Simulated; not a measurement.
System: antifluorite Na₂Se. Method: LDA (plane waves, PAW).

Settings: plane-wave cutoff 520 eV, 8×8×8 k mesh, Fermi–Dirac smearing 0.01 eV, scalar-relativistic PAW data made under PBE.

Response to compression and expansion:

```json
[
 {"V (Å³/atom)": "22.977", "P (GPa)": "2.03", "direct gap at Γ (eV)": "2.219"},
 {"V (Å³/atom)": "23.466", "P (GPa)": "1.28", "direct gap at Γ (eV)": "2.155"},
 {"V (Å³/atom)": "23.955", "P (GPa)": "0.61", "direct gap at Γ (eV)": "2.093"},
 {"V (Å³/atom)": "24.444", "P (GPa)": "0.00", "direct gap at Γ (eV)": "2.035"},
 {"V (Å³/atom)": "24.933", "P (GPa)": "-0.54", "direct gap at Γ (eV)": "1.979"},
 {"V (Å³/atom)": "25.422", "P (GPa)": "-1.03", "direct gap at Γ (eV)": "1.925"},
 {"V (Å³/atom)": "25.911", "P (GPa)": "-1.47", "direct gap at Γ (eV)": "1.874"}
]
```

A straight line through the gaps at Γ against ln V gives a volume deformation potential dE_g(Γ)/d ln V of -2.9 eV: the gap at Γ widens under compression.

Note: the volume lies 7 % below that of the published cell.

Spin–orbit coupling is not included.
